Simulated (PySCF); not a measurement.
Löwdin shares of the frontier orbitals

Compound: C5H9P.
Geometry (GFN2-xTB, Å), atoms numbered from 1 in this order:
```
atom  x, y, z in Å
C1    -1.9714    0.1643   -0.1252
C2    -0.6786   -0.5300    0.2840
C3     0.5580    0.1357   -0.3445
C4     1.8305   -0.6680   -0.0503
C5     0.7085    1.4827    0.1597
P6     0.8766    2.9034    0.7606
H7    -2.0965    0.1380   -1.2062
H8    -1.9620    1.2050    0.1925
H9    -2.8282   -0.3270    0.3300
H10   -0.5777   -0.5065    1.3718
H11   -0.7096   -1.5760   -0.0300
H12    0.4140    0.1822   -1.4333
H13    2.6969   -0.1808   -0.4924
H14    1.9880   -0.7436    1.0237
H15    1.7469   -1.6713   -0.4624
```

Level of theory: PySCF 2.14.0, density-fitted response routines, TDDFT B3LYP/def2-SVPD, vertical, gas phase, core orbitals frozen in the response.

Frontier orbitals with the atoms that hold most of them (Löwdin shares over 4%, at most four atoms):

```
orbital  ε (eV)                           atoms
 HOMO-3   -9.43  C2 20%, C1 18%, C3 14%, C4 13%
 HOMO-2   -9.17    P6 45%, C5 17%, C3 9%, C2 8%
 HOMO-1   -7.16    C5 42%, P6 41%, C3 7%, C2 4%
   HOMO   -7.13    C5 42%, P6 41%, C3 6%, C4 5%
   LUMO   -1.12   P6 51%, C5 34%, C3 6%, H12 4%
 LUMO+1   -1.09                  P6 52%, C5 36%
 LUMO+2    0.48  C4 14%, C1 11%, P6 11%, C5 10%
```

(1) The HOMO–LUMO gap is 6.02 eV. Where does the response calculation put the lowest singlet, and from which orbitals?

(2) One configuration dominates each of S6 and S7. Which, and how do the shares of the two leading atoms of either orbital change from the occupied to the empty one?

Results:

(1) S1 is at 4.40 eV (f = 0.0000), 1.61 eV below the gap, made of HOMO→LUMO (44%), HOMO-1→LUMO+1 (32%), HOMO→LUMO+1 (12%). Without the coupling terms of the response equations the lowest excitation would equal the gap.

(2) 
- S6 (7.04 eV, f 0.030), HOMO-2→LUMO (88%): P6 45% → 51%, C5 17% → 34%
- S7 (7.06 eV, f 0.011), HOMO-2→LUMO+1 (91%): P6 45% → 52%, C5 17% → 36%

One conformer stands for the species.

Time and hardware: the TDDFT B3LYP/def2-SVPD run behind this (15 atoms in its input) took 69 s of wall time on one thread (processor not recorded).
